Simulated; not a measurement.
A run for the program: R-CCSD(T)/aug-cc-pVDZ on H2O (SMILES O) with ghost functions, monomers drawn apart or pushed together.

Input:
```yaml
crystal:
  periodic: [false, false, false]
  atoms:
    - {symbol: O, position_ang: [-1.47129553, -0.32157969, 4.61067764]}
    - {symbol: H, position_ang: [-0.55649245, -0.61598948, 4.67746181]}
    - {symbol: H, position_ang: [-1.91141600, -1.00142544, 4.08890342]}
basis:
  gaussian:
    orbitals: aug-cc-pVDZ
    ghost_atoms:
      - {symbol: C, position_ang: [-0.25341318, 1.63083710, 0.35151952]}
      - {symbol: Ge, position_ang: [0.36107738, -0.22090226, 0.16455308]}
      - {symbol: H, position_ang: [-0.69388115, 1.75868986, 1.33881518]}
      - {symbol: H, position_ang: [-0.99972265, 1.85843719, -0.40893760]}
      - {symbol: H, position_ang: [0.58377618, 2.31873543, 0.23758930]}
      - {symbol: H, position_ang: [1.41222320, -0.56167803, 1.24248981]}
      - {symbol: H, position_ang: [0.99942652, -0.46636205, -1.21691306]}
      - {symbol: H, position_ang: [-0.81507315, -1.20792001, 0.32634282]}
magnetization: {spin_polarized: false}
correlation: {method: ccsd_t, electrons: outside_noble_gas}
scf: {lower_state_search: off}
```

Output:

```
WARN dft: RAYON_NUM_THREADS=1 ignored (pool sized by the plan → 1); use --threads N
Functional definition: HF
these checks for a lower state are left out or cut short: stability, starts, cluster_reference, orbital_swaps, neighbouring_geometries, increment
integrals: 0.38 GiB planned
1209 factors; integrals over basis functions are off by at most 9.5e-4 eV
mean field: 0.27 GiB planned
mean field evaluation 1: about -2067.3137 eV, gradient 3.3e1 eV
mean field evaluation 2: about -2067.3130 eV, gradient 3.3e1 eV
mean field evaluation 4: about -2069.1754 eV, gradient 1.5e0 eV
mean field evaluation 8: about -2069.1833 eV, gradient 5.9e-4 eV
mean field -2069.18334075 eV, -76.0410852297 hartree, gradient 2.0e-6 eV, S^2 0.000000; 0 other end points of the search recorded, 0 dependent functions left out
1 core orbitals not correlated
reference -2069.18334075 eV, -76.0410852297 hartree; 4, 4 occupied and 149, 149 virtual orbitals, 1209 factors
second order -5.98659750 eV of doubles, -0.00000000 eV of singles
coupled cluster: 1.33 GiB planned
cycle   1  -6.04316069 eV  change   -5.7e-2 eV  update   5.2e-2
cycle   2  -6.16362847 eV  change   -1.2e-1 eV  update   1.4e-2
cycle   3  -6.19953241 eV  change   -3.6e-2 eV  update   7.1e-3
cycle   4  -6.19735940 eV  change    2.2e-3 eV  update   1.3e-3
cycle   5  -6.19693356 eV  change    4.3e-4 eV  update   5.0e-4
cycle   6  -6.19708592 eV  change   -1.5e-4 eV  update   1.4e-4
cycle   7  -6.19705912 eV  change    2.7e-5 eV  update   4.9e-5
cycle   8  -6.19703830 eV  change    2.1e-5 eV  update   1.6e-5
cycle   9  -6.19703457 eV  change    3.7e-6 eV  update   5.4e-6
perturbative correction -0.14366167 eV, -0.0052794689 hartree
Total energy: -2075.52403699 eV, -76.2741015187 hartree
Checks for a lower state left out: stability, starts, cluster_reference, orbital_swaps, neighbouring_geometries, increment
```

Self-consistency was reached.

Cost: around 13 core-seconds (rough).
